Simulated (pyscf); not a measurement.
**Routes from `[SiH3][NH][NH][SiH3]`**

Candidate steps break at most two bonds and form at most two. Each was searched with GFN2-xTB (tblite) first. Single points on ωB97X-D3(BJ)/def2-SVP structures (PySCF, gas phase). Energies: ωB97M-D3(BJ)/def2-TZVP, eV, from the reactant's lowest minimum found, singlet surface; ΔG‡ with ideal gas, 1 atm, RRHO with modes under 100 cm⁻¹ raised to 100, one conformer, R ln 2 for chiral ones without a mode under 150 cm⁻¹.

| products | type | ΔE‡ | ΔE | ΔG‡ 298 K | ΔG‡ 900 K | ν‡ (cm⁻¹) |
|---|---|---|---|---|---|---|
| H₂N–SiH₂–NH–SiH₃ | concerted two-bond exchange | 2.73 | -2.62 | 2.61 | 2.69 | 1039i |
| SiH₄ + [N–NH–SiH₃] [singlet] | 1,1-elimination | 2.98 | +2.85 | 2.82 | 2.88 | 716i |
| cis-H₃Si–N=N–SiH₃ + H₂ | elimination | 5.48 | +2.51 | 5.17 | 5.15 | 1285i |

Row 2: On the product side the descent ends in a complex, 0.26 eV under the separated species and 0.36 eV under the saddle at ωB97X-D3(BJ)/def2-TZVP. 

Plain bond fissions and candidates not yet searched are not listed, and one of them may be faster. Each barrier is that of the saddle found; lower ones may exist. 4 of the closed-shell references are unstable towards spin polarisation; treat their single-reference values with care.
